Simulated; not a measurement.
## C5H5N, singlet: the ladder up to RCCSDTQ

Geometry: MP2(full)/6-31G*, from the G2/97 set.

```yaml
atoms:
  - { symbol: N, position_ang: [0.0000, 0.0000, 1.3968] }
  - { symbol: C, position_ang: [0.0000, 0.0000, -1.4140] }
  - { symbol: C, position_ang: [0.0000, 1.1443, 0.6925] }
  - { symbol: C, position_ang: [0.0000, -1.1443, 0.6925] }
  - { symbol: C, position_ang: [0.0000, -1.1964, -0.7008] }
  - { symbol: C, position_ang: [0.0000, 1.1964, -0.7008] }
  - { symbol: H, position_ang: [0.0000, 0.0000, -2.5009] }
  - { symbol: H, position_ang: [0.0000, 2.0607, 1.2796] }
  - { symbol: H, position_ang: [0.0000, -2.0607, 1.2796] }
  - { symbol: H, position_ang: [0.0000, -2.1553, -1.2109] }
  - { symbol: H, position_ang: [0.0000, 2.1553, -1.2109] }
```

Basis STO-3G. Correlated methods freeze the noble-gas cores, which leaves 30 electrons in 29 orbitals. R marks a restricted (for open shells ROHF) determinant, U an unrestricted one. Active spaces: frontier = (8e, 8o) about the gap.

Full CI isn't at hand for all of this; RCCSDTQ serves as the reference, and is uncertain by about the last step of the cluster series. The frozen core follows each run's orbitals, which can shift R against U totals by a few meV.

Unrestricted rows (U) aren't spin-pure: their determinants' ⟨S²⟩ exceeds S(S+1) by up to 0.96, so they mix in states of higher spin.

```
UHF ⟨S²⟩                          : 0.956
T1 diagnostic (RCCSD)             : 0.0047
largest doubles amplitude (RCCSD) : 0.151
```

```json
{"level": "RHF", "E − E(RCCSDTQ) (kJ/mol)": "1120.1", "share of correlation (%)": "0.00", "wall time": "–"}
{"level": "UHF", "E − E(RCCSDTQ) (kJ/mol)": "1064.1", "share of correlation (%)": "5.00", "wall time": "–"}
{"level": "RMP2", "E − E(RCCSDTQ) (kJ/mol)": "207.3", "share of correlation (%)": "81.49", "wall time": "–"}
{"level": "UMP2", "E − E(RCCSDTQ) (kJ/mol)": "358.2", "share of correlation (%)": "68.02", "wall time": "–"}
{"level": "CISD", "E − E(RCCSDTQ) (kJ/mol)": "197.0", "share of correlation (%)": "82.41", "wall time": "2.5 s"}
{"level": "RCCSD", "E − E(RCCSDTQ) (kJ/mol)": "27.8", "share of correlation (%)": "97.52", "wall time": "–"}
{"level": "UCCSD*", "E − E(RCCSDTQ) (kJ/mol)": "52.5", "share of correlation (%)": "95.31", "wall time": "–"}
{"level": "RCCSD(T)", "E − E(RCCSDTQ) (kJ/mol)": "3.7", "share of correlation (%)": "99.67", "wall time": "0.67 s"}
{"level": "UCCSD(T)*", "E − E(RCCSDTQ) (kJ/mol)": "20.6", "share of correlation (%)": "98.16", "wall time": "2.7 s"}
{"level": "BCCD(T)", "E − E(RCCSDTQ) (kJ/mol)": "3.7", "share of correlation (%)": "99.67", "wall time": "0.76 s"}
{"level": "RCCSDT", "E − E(RCCSDTQ) (kJ/mol)": "1.7", "share of correlation (%)": "99.85", "wall time": "–"}
{"level": "UCCSDT", "E − E(RCCSDTQ) (kJ/mol)": "4.4", "share of correlation (%)": "99.61", "wall time": "–"}
{"level": "CISDTQ", "E − E(RCCSDTQ) (kJ/mol)": "24.3", "share of correlation (%)": "97.83", "wall time": "11 min (H100)"}
{"level": "RCCSDT(Q)", "E − E(RCCSDTQ) (kJ/mol)": "0.1", "share of correlation (%)": "99.99", "wall time": "9.5 s"}
{"level": "UCCSDT(Q)", "E − E(RCCSDTQ) (kJ/mol)": "-0.6", "share of correlation (%)": "100.06", "wall time": "43 s"}
{"level": "UCCSDTQ", "E − E(RCCSDTQ) (kJ/mol)": "0.1", "share of correlation (%)": "99.99", "wall time": "9.1 min (H100)"}
{"level": "CASSCF (frontier space)", "E − E(RCCSDTQ) (kJ/mol)": "758.3", "share of correlation (%)": "32.30", "wall time": "–"}
{"level": "NEVPT2 (frontier space)", "E − E(RCCSDTQ) (kJ/mol)": "164.8", "share of correlation (%)": "85.29", "wall time": "6.5 s"}
{"level": "MRCISD (frontier space)", "E − E(RCCSDTQ) (kJ/mol)": "94.8", "share of correlation (%)": "91.54", "wall time": "–"}
{"level": "MRCISD+Q (frontier space)", "E − E(RCCSDTQ) (kJ/mol)": "16.9", "share of correlation (%)": "98.49", "wall time": "7.5 s"}
```

An asterisk marks runs whose energy the program itself flagged as in doubt.

The correlation energy at RCCSDTQ, counted from RHF, is -11.609 eV. That run took 30 s on 5 threads of AMD EPYC 7R13 with a whole H100 80 GB, shared host.

Times hold each run's SCF and search for its determinant on a shared host, so for small cases they say little of a method's own cost; rows without a card ran on 1 thread of AMD EPYC 7R13.

Atomization energy (electronic, same basis, no zero-point term; atoms at the same level, unrestricted beside the R rows where the molecule is a closed shell, with restricted open-shell steps beyond CCSDT(Q)) at RCCSDTQ: 5040.0 kJ/mol. Errors of other levels:

| level | error (kJ/mol) |
| --- | --- |
| RHF | -854.6 |
| UHF | -798.5 |
| RMP2 | -71.0 |
| UMP2 | -221.9 |
| CISD | -197.0 |
| RCCSD | -27.8 |
| UCCSD* | -52.5 |
| RCCSD(T) | -3.8 |
| UCCSD(T)* | -20.7 |
| BCCD(T) | -3.8 |
| RCCSDT | -1.8 |
| UCCSDT | -4.4 |
| CISDTQ | -24.3 |
| RCCSDT(Q) | -0.1 |
| UCCSDT(Q) | 0.6 |
| UCCSDTQ | -0.1 |

This basis is far from its limit, so the value isn't to be set against a measured one. Truncated CI isn't size-consistent, which counts against it in atomization.
